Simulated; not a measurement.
**What a trial cell of SrIr relaxes into**

Level of theory: DFT PBE, scalar-relativistic, plane waves, PAW. Cutoff 420 eV, Γ-centred k mesh, Gaussian smearing, no spin polarisation in the final step.

SrIr was placed on the zinc blende structure type (F-43m, No. 216), with Sr in place of Zn, Ir in place of S, at a guessed volume.

```xyz
2
Lattice="0.0000 2.9507 2.9507 2.9507 0.0000 2.9507 2.9507 2.9507 0.0000" Properties=species:S:1:pos:R:3 pbc="T T T"
Sr    0.0000    0.0000    0.0000
Ir    4.4261    4.4261    4.4261
```

Cell and atoms relax at zero pressure; the relaxation can't lower the symmetry of the start. After a coarse first stage the cell is made exact in the group found at 0.06 Å.

Energies over the elements count from the elements' standard structures at the same level, with no empirical corrections.

(1) What does it relax into?

(2) What are its volume, energy, density and gap?

Answers

(1) It keeps F-43m (No. 216). The result has the zinc blende structure. Conventional cell: a = 6.828 Å. Around Sr lie 4 Ir at 2.96 Å; Ir is coordinated by 4 Sr at 2.96 Å.

```
Sr Ir
1.0
     0.00000    3.41406    3.41406
     3.41406    0.00000    3.41406
     3.41406    3.41406    0.00000
Sr Ir
1 1
Direct
  0.00000 0.00000 0.00000
  0.75000 0.75000 0.75000
```

(2) The volume per atom is 39.79 Å³ and the density is 5.84 g/cm³. The energy over the elements is 1.34 eV/atom. The gap on the 14×14×14 mesh is 0 eV (a metal).

The final run used a 14×14×14 mesh on its 2-atom cell and 0.10 eV smearing. The k mesh leaves about 4 meV/atom of noise in metals. Spin–orbit coupling is left out. Symmetry constrained the relaxation, so the result can be a saddle point.

Cost: 3 runs of about 1.6 core-minutes in all, on Intel Xeon Platinum 8259CL (Skylake/Cascade Lake) (shared hosts).